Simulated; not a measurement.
Born–Oppenheimer molecular dynamics of C2H7B (10 atoms, charge 0, multiplicity 1). It goes on from the last frame of an earlier run, with new velocities.

Theory: RHF/def2-SVP.

* ensemble: NVT, Nosé–Hoover chain
* time step: 0.25 fs
* steps asked: 250
* set temperature: 3000 K
* thermostat: time constant 50 fs, chain length 1
* seed: 801507

First frame:

```xyz
10
Properties=species:S:1:pos:R:3
B -0.039 0.088 -0.065
H -0.042 0.438 1.068
C 1.448 0.077 -0.773
H 1.417 -0.282 -1.784
H 1.892 1.075 -0.846
H 2.222 -0.514 -0.258
C -1.432 -0.168 -0.784
H -2.136 -0.709 -0.182
H -1.957 0.731 -1.081
H -1.315 -0.759 -1.716
```

(1) What does the run give?

(2) What happens to the structure?

(3) How do temperature and energy run in time?

Results:

(1) All steps were run.

```json
{
 "steps done": "250",
 "time covered": "62.5 fs",
 "mean temperature over the second half": "1978 K",
 "spread of the potential energy over the second half": "48.2 meV per atom",
 "mean potential energy of the second half above the start": "172.4 meV per atom"
}
```

The conserved energy stayed within 0.74 meV per atom of its start (net change 0.74 meV per atom), so the integration is sound. The mean temperature of the second half is 34 % below the set value. A run of 0.062 ps of so small a system gives no equilibrium averages. The orbitals stay closed-shell, which can raise the energy where a bond breaks towards radicals; this wasn't checked here.

(2) Parted: B1–H2 1.19 → 1.45 Å. It ends as C2H6B + H. Pairs count as bonded within 1.25 times the sum of covalent radii (0.12 Å more for H–H). The details hang on the random start.

(3) 
```json
{"time (fs)": "0", "T (K)": "3000", "potential energy less start (eV)": "0.000", "conserved less start (meV/atom)": "0.00"}
{"time (fs)": "2", "T (K)": "1778", "potential energy less start (eV)": "1.270", "conserved less start (meV/atom)": "0.56"}
{"time (fs)": "4", "T (K)": "1827", "potential energy less start (eV)": "1.218", "conserved less start (meV/atom)": "0.21"}
{"time (fs)": "6", "T (K)": "1836", "potential energy less start (eV)": "1.214", "conserved less start (meV/atom)": "0.30"}
{"time (fs)": "8", "T (K)": "1439", "potential energy less start (eV)": "1.633", "conserved less start (meV/atom)": "0.49"}
{"time (fs)": "10", "T (K)": "2062", "potential energy less start (eV)": "0.996", "conserved less start (meV/atom)": "0.30"}
{"time (fs)": "12", "T (K)": "2383", "potential energy less start (eV)": "0.679", "conserved less start (meV/atom)": "0.22"}
{"time (fs)": "14", "T (K)": "1938", "potential energy less start (eV)": "1.155", "conserved less start (meV/atom)": "0.28"}
{"time (fs)": "16", "T (K)": "1756", "potential energy less start (eV)": "1.361", "conserved less start (meV/atom)": "0.41"}
{"time (fs)": "18", "T (K)": "1915", "potential energy less start (eV)": "1.213", "conserved less start (meV/atom)": "0.23"}
{"time (fs)": "20", "T (K)": "1675", "potential energy less start (eV)": "1.483", "conserved less start (meV/atom)": "0.46"}
{"time (fs)": "22", "T (K)": "1921", "potential energy less start (eV)": "1.249", "conserved less start (meV/atom)": "0.18"}
{"time (fs)": "24", "T (K)": "1516", "potential energy less start (eV)": "1.694", "conserved less start (meV/atom)": "0.52"}
{"time (fs)": "26", "T (K)": "2034", "potential energy less start (eV)": "1.182", "conserved less start (meV/atom)": "0.17"}
{"time (fs)": "28", "T (K)": "1602", "potential energy less start (eV)": "1.663", "conserved less start (meV/atom)": "0.42"}
{"time (fs)": "30", "T (K)": "1663", "potential energy less start (eV)": "1.627", "conserved less start (meV/atom)": "0.37"}
{"time (fs)": "32", "T (K)": "2215", "potential energy less start (eV)": "1.093", "conserved less start (meV/atom)": "0.20"}
{"time (fs)": "34", "T (K)": "1579", "potential energy less start (eV)": "1.794", "conserved less start (meV/atom)": "0.42"}
{"time (fs)": "36", "T (K)": "1292", "potential energy less start (eV)": "2.119", "conserved less start (meV/atom)": "0.42"}
{"time (fs)": "38", "T (K)": "1811", "potential energy less start (eV)": "1.618", "conserved less start (meV/atom)": "0.35"}
{"time (fs)": "40", "T (K)": "1918", "potential energy less start (eV)": "1.556", "conserved less start (meV/atom)": "0.31"}
{"time (fs)": "42", "T (K)": "2122", "potential energy less start (eV)": "1.396", "conserved less start (meV/atom)": "0.49"}
{"time (fs)": "44", "T (K)": "2901", "potential energy less start (eV)": "0.659", "conserved less start (meV/atom)": "0.10"}
{"time (fs)": "46", "T (K)": "2090", "potential energy less start (eV)": "1.569", "conserved less start (meV/atom)": "0.48"}
{"time (fs)": "48", "T (K)": "1846", "potential energy less start (eV)": "1.877", "conserved less start (meV/atom)": "0.46"}
{"time (fs)": "50", "T (K)": "1924", "potential energy less start (eV)": "1.851", "conserved less start (meV/atom)": "0.37"}
{"time (fs)": "52", "T (K)": "2101", "potential energy less start (eV)": "1.730", "conserved less start (meV/atom)": "0.52"}
{"time (fs)": "54", "T (K)": "2708", "potential energy less start (eV)": "1.177", "conserved less start (meV/atom)": "0.16"}
{"time (fs)": "56", "T (K)": "1933", "potential energy less start (eV)": "2.059", "conserved less start (meV/atom)": "0.54"}
{"time (fs)": "58", "T (K)": "1863", "potential energy less start (eV)": "2.190", "conserved less start (meV/atom)": "0.37"}
{"time (fs)": "60", "T (K)": "1806", "potential energy less start (eV)": "2.313", "conserved less start (meV/atom)": "0.40"}
{"time (fs)": "62", "T (K)": "1447", "potential energy less start (eV)": "2.745", "conserved less start (meV/atom)": "0.67"}
```

Run time: 4 min on 1 thread of Arm Neoverse V1, on a shared host, peak memory 0.14 GiB.
